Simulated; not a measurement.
fcc Pb was calculated with r²SCAN (plane waves, PAW).

Settings: plane-wave cutoff 600 eV, 16×16×16 k mesh, Fermi–Dirac smearing 0.1 eV, finite displacements, scalar-relativistic PAW data made under PBE.

The cell has the measured lattice parameters. Conventional cell: a = 4.9499 Å, b = 4.9499 Å, c = 4.9499 Å, α = 90.00°, β = 90.00°, γ = 90.00°.

Harmonic phonon frequencies (cm⁻¹; i marks an imaginary mode):

```json
[
 {"q point": "X", "frequencies": "(withheld)"},
 {"q point": "L", "frequencies": "31 31 72"}
]
```

Question: Fill in the missing entries.

Answer: 
- X, frequencies: 30 30 56

No imaginary mode appears at these points.

Note: the cell isn't this level's own, so it is under some stress, which shifts stiffness and frequencies.

The program is a quantum-chemistry and plane-wave code.
